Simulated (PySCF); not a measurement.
Gas-phase reaction: 4 CHF ⇌ C2HF3 + CH2CHF

Energies from PySCF (xtb for GFN2), thermal terms from the rigid-rotor harmonic-oscillator model, ideal gas at 1 bar. † marks an energy on the PBE0/def2-TZVP geometry and frequencies; other levels use their own. All species are closed-shell singlets. B3LYP is the form with VWN-RPA correlation. CHF: computed as isolated molecules; such fragments, hydroxides, amides, oligomers or adducts are transient or little studied in the gas. The harmonic model lacks anharmonicity and excited electronic states, which grow with temperature; levels with a mode under 35 cm⁻¹ are left out.

ΔH° and ΔS° at 298 K: B3LYP/def2-TZVP† -1227 kJ, -349 J/K; GFN2-xTB -1380 kJ, -343 J/K; HF/def2-TZVP† -1082 kJ, -349 J/K.

Task: With the heat capacities included, give log10 K (1 bar) at 600, 1000, 1200, 1600, 1800 K from B3LYP/def2-TZVP†, GFN2-xTB, HF/def2-TZVP†.

Result: 
```json
[
 {"T (K)": "600", "B3LYP/def2-TZVP†": "88.5", "GFN2-xTB": "102.2", "HF/def2-TZVP†": "75.9"},
 {"T (K)": "1000", "B3LYP/def2-TZVP†": "45.8", "GFN2-xTB": "54.3", "HF/def2-TZVP†": "38.3"},
 {"T (K)": "1200", "B3LYP/def2-TZVP†": "35.2", "GFN2-xTB": "42.3", "HF/def2-TZVP†": "28.9"},
 {"T (K)": "1600", "B3LYP/def2-TZVP†": "22.0", "GFN2-xTB": "27.5", "HF/def2-TZVP†": "17.3"},
 {"T (K)": "1800", "B3LYP/def2-TZVP†": "17.7", "GFN2-xTB": "22.6", "HF/def2-TZVP†": "13.5"}
]
```
